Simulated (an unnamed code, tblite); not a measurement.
## Errors in the dipole moment

10 molecules with oxygen; the dipole moment in D, computed less measured. Shapes, held fixed at every level: PBE0-D4/def2-TZVP. No vibrational averaging. Dipoles are compared by magnitude; molecules under 1 D, whose direction can flip, are left out. Programs: unnamed code, tblite 0.8.0. Measured values: NIST CCCBDB.

Levels: A = GFN1-xTB; B = PBE-D4/def2-TZVPP; C = r2SCAN-D4/def2-TZVPP; D = wB97M-V/def2-TZVPP.

| molecule | measured | A | B | C | D |
| --- | --- | --- | --- | --- | --- |
| NOF (nitrosyl fluoride) | 1.81 | -0.49 | -0.55 | -0.48 | -0.36 |
| CHFO (formyl fluoride) | 2.02 | +0.77 | -0.07 | +0.02 | +0.09 |
| SCl2O2 (SMILES O=S(=O)(Cl)Cl) | 1.81 | +1.19 | -0.18 | -0.13 | +0.14 |
| C2H3ClO (acetyl chloride) | 2.72 | +0.76 | -0.05 | +0.08 | +0.06 |
| C2H4O (SMILES CC=O) | 2.69 | +1.16 | -0.04 | +0.08 | +0.11 |
| C3H3NO (oxazole) | 1.50 | +0.20 | +0.06 | +0.07 | +0.07 |
| C3H4O (cyclopropanone) | 2.67 | +0.93 | +0.10 | +0.22 | +0.27 |
| C2H6O (dimethyl ether) | 1.30 | +0.76 | -0.20 | -0.15 | -0.08 |
| C3H4O2 (2-oxetanone) | 4.18 | +1.17 | -0.19 | -0.03 | +0.07 |
| C3H6O (propylene oxide) | 2.01 | +0.87 | -0.25 | -0.16 | -0.08 |

Problem. Which level does best on this set, which worst, and which err to one side?

Solution. 
```csv
level,kind,mean error,mean absolute error,worst case
GFN1-xTB,semi-empirical,+0.732,0.830,SCl2O2
PBE-D4/def2-TZVPP,GGA,-0.137,0.169,NOF
r2SCAN-D4/def2-TZVPP,meta-GGA,-0.048,0.142,NOF
wB97M-V/def2-TZVPP,range-separated hybrid,+0.029,0.133,NOF
```

On this set wB97M-V/def2-TZVPP has the smallest mean absolute error and GFN1-xTB the largest. GFN1-xTB is too high in 9 of 10; PBE-D4/def2-TZVPP is too low in 8 of 10; wB97M-V/def2-TZVPP is too high in 7 of 10. The tabulated value of NOF is in doubt (older tables, estimates, or at odds with other calculations) and kept here. Over the 9 molecules whose values aren't doubted the mean absolute errors are A 0.868; B 0.127; C 0.104; D 0.108. The smallest two are near a tie. The set is small.

Timing: 50 timed runs behind this (inputs of 3 to 10 atoms), on 1 to 4 threads of various AMD EPYC, Arm Neoverse and Intel Xeon processors (where recorded). Of these: PBE0-D4/def2-TZVP vibrational analysis in the unnamed code (10 runs), 5.5 s to 3.2 min each on 2 to 4 threads. The times give a sense of scale. Some hosts were shared with other jobs. The unnamed code was a development build.
